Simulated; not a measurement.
Species: sum formula SiHS2Cl2, charge 0, multiplicity 2. It need not be the lowest isomer of its formula. 
Coordinates optimised at B3LYP-D3(BJ)/def2-TZVP:
```xyz
6

S     -0.1389     0.4533     2.0498
Si    -0.0741     0.0533     0.0137
S      1.6688    -1.1897    -0.0781
Cl     0.0886     1.7309    -1.1506
Cl    -1.6151    -1.0719    -0.7259
H      2.5097    -0.1666     0.1602
```
Charge 0, spin multiplicity 2.


Wanted: enthalpy of formation at 298 K (from the atomisation energy, B3LYP-D3(BJ)/def2-TZVP harmonic zero-point and thermal terms from the program, and the atoms' enthalpies of formation in the G2/97 table, which holds older values for B and Si; no spin-orbit terms, and no core term in the frozen-core levels), in kcal/mol. Cores are frozen in the correlated levels unless marked. Open shells are spin-unrestricted. No spin-orbit coupling. No relativistic terms. The coupled-cluster limit lacks core correlation, which all-electron functionals hold. CBS(X,Y): correlation extrapolated as X^-3; Hartree-Fock from the larger set. [CCSD(T)-MP2]/basis is that difference in the basis named.

```
level                                                                 program  enthalpy of formation at 298 K (kcal/mol)
-------------------------------------------------------------  --------------  -----------------------------------------
revPBE-D4/def2-TZVPD                                          unnamed + dftd4                                      -77.3
B97M-V/def2-TZVPD                                                     unnamed                                      -88.2
B3LYP-D4/def2-TZVPD                                           unnamed + dftd4                                      -68.1
PBE0/STO-3G                                                           unnamed                                     -135.9
PBE0/6-31G*                                                           unnamed                                      -54.8
PBE0-D3(BJ)/def2-TZVP                                         unnamed + dftd3                                      -79.1
PBE0-D4/def2-TZVPD                                            unnamed + dftd4                                      -79.1
BHLYP/def2-TZVPD                                                      unnamed                                      -45.5
r2SCAN0/def2-TZVPD                                                    unnamed                                      -71.9
HSE06-D4/def2-TZVPD                                           unnamed + dftd4                                      -79.6
LC-wPBE/def2-TZVPD                                                    unnamed                                      -63.9
B2PLYP-D3(BJ)/def2-TZVPD                                      unnamed + dftd3                                      -67.2
MP2/6-31G                                                             unnamed                                      110.6
SCS-MP2/cc-pV(D+d)Z                                                   unnamed                                      -24.4
SCS-MP2/cc-pV(Q+d)Z                                                   unnamed                                      -72.7
CCSD/STO-3G                                                           unnamed                                      -43.5
CCSD/CBS(cc-pV(T+d)Z,cc-pV(Q+d)Z)                                     unnamed                                      -63.5
CCSD(T)/6-31G                                                         unnamed                                      105.4
CCSD(T)/cc-pV(T+d)Z                                                   unnamed                                      -52.6
RI-MP2/CBS(cc-pV(T+d)Z,cc-pV(Q+d)Z)+[CCSD(T)-MP2]/cc-pV(D+d)Z         unnamed                                      -76.6
CCSD(T)/CBS(cc-pV(T+d)Z,cc-pV(Q+d)Z)                                  unnamed                                      -77.1
```
